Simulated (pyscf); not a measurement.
Single points on ωB97X-D3(BJ)/def2-SVP structures (PySCF, gas phase).

Question: PBE/def2-TZVP puts the barrier of H₃Si–Ta(Cl)(Cl)(Cl)–Cl (SMILES [SiH3][Ta]([Cl])([Cl])([Cl])[Cl]) + H₂ (SMILES [H][H]) -> Cl–TaH(Cl)(Cl)–Cl (SMILES [Cl][TaH]([Cl])([Cl])[Cl]) + SiH₄ (SMILES [SiH4]) (four-centre exchange; singlet surface; Si–Ta, H–H broken, H–Ta, H–Si formed) at 43.1 kJ/mol and the reaction energy at -14.7 kJ/mol, from the separated reactants. What do B3LYP-D3(BJ)/def2-TZVP, M06-2X/def2-TZVP, ωB97M-D3(BJ)/def2-TZVP give on the same structures?

Answer: B3LYP-D3(BJ): ΔE‡ = 59.0 kJ/mol, ΔE = -14.0 kJ/mol; M06-2X: ΔE‡ = 66.5 kJ/mol, ΔE = -9.9 kJ/mol; ωB97M-D3(BJ): ΔE‡ = 52.0 kJ/mol, ΔE = -22.6 kJ/mol. PBE's barrier lies under all of them, by 9.0 to 23.5 kJ/mol. Its reaction energy lies among theirs. Low barriers are usual for a GGA, whose delocalisation error favours stretched bonds. On the product side the descent ends in an adduct with a Si–Ta, H–Ta contact, 22.1 kJ/mol over the separated species and 16.1 kJ/mol under the saddle at ωB97X-D3(BJ)/def2-TZVP. What is counted as broken (Si–Ta) persists as a longer contact in the product adduct; parting that adduct is a step of its own. One saddle was located; it need not be the lowest between these sides. Elements past Kr carry the def2 core potentials, without spin-orbit coupling.
